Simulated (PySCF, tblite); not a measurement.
Isomers of C4H10N (doublet state). All values are computed: GFN2-xTB (tblite) harmonic vibrations without scaling, gas phase. Errors from tens to a few hundred cm⁻¹ against measured bands are possible. One conformer each. Open shells enter through the occupations alone, without spin polarisation, and single modes of such species can be off by tens of per cent.

Electronic energies: B3LYP/pcH-1 single points on the GFN2-xTB geometries (PySCF, gas phase).

| SMILES | electronic energy, lowest = 0 (kcal/mol) |
| --- | --- |
| [CH2][C@H](C)NC | 11.8 |
| C[N]C(C)C | 3.7 |
| [CH2]C(C)(C)N | 3.1 |
| [CH2]NC(C)C | 0.0 |

How do GFN2-xTB zero-point energies change the relative energies?

```csv
SMILES,ZPE (kcal/mol),of it from modes above 1550 cm⁻¹,electronic (kcal/mol),"with ZPE, lowest = 0 (kcal/mol)",lowest mode (cm⁻¹),rings
[CH2]NC(C)C,83.1,44.0,0.0,0.0,94,0
[CH2]C(C)(C)N,82.3,44.8,3.1,2.3,154,0
C[N]C(C)C,82.5,42.4,3.7,3.0,40,0
[CH2][C@H](C)NC,82.3,43.7,11.8,11.0,71,0
```

The zero-point energies span 0.8 kcal/mol, from `[CH2]C(C)(C)N` to `[CH2]NC(C)C`. The order is unchanged.

And how do the electronic energies of GFN2-xTB itself compare?

`[CH2]NC(C)C` 0.2; `[CH2]C(C)(C)N` 11.0; `C[N]C(C)C` 0.0; `[CH2][C@H](C)NC` 12.9 kcal/mol, lowest = 0. Against the energies above, taken from the same isomer `[CH2]NC(C)C`, the largest difference is 7.7 kcal/mol.

What do entropy and thermal enthalpy add at 298.15 K and 1 bar (rigid rotor, harmonic oscillator, one conformer each)?

```csv
SMILES,point group,symmetry number,S (cal/(mol K)),H − H(0) (kcal/mol),ZPE + H − H(0) − TS (kcal/mol)
[CH2]NC(C)C,C1,1,81.3,5.06,63.9
C[N]C(C)C,C1,1,84.7,5.19,62.4
[CH2][C@H](C)NC,C1,1,82.9,5.23,62.8
```

S holds R ln(2S + 1) for the spin.

Not tabulated: `[CH2]C(C)(C)N` (point group not settled).

Wall-clock times with 15 atoms in the input: PySCF (4 runs), 30 to 46 s each. They ran on one thread of Arm Neoverse V1 or Intel Xeon Platinum 8488C. The hosts were shared, so the times are rough.
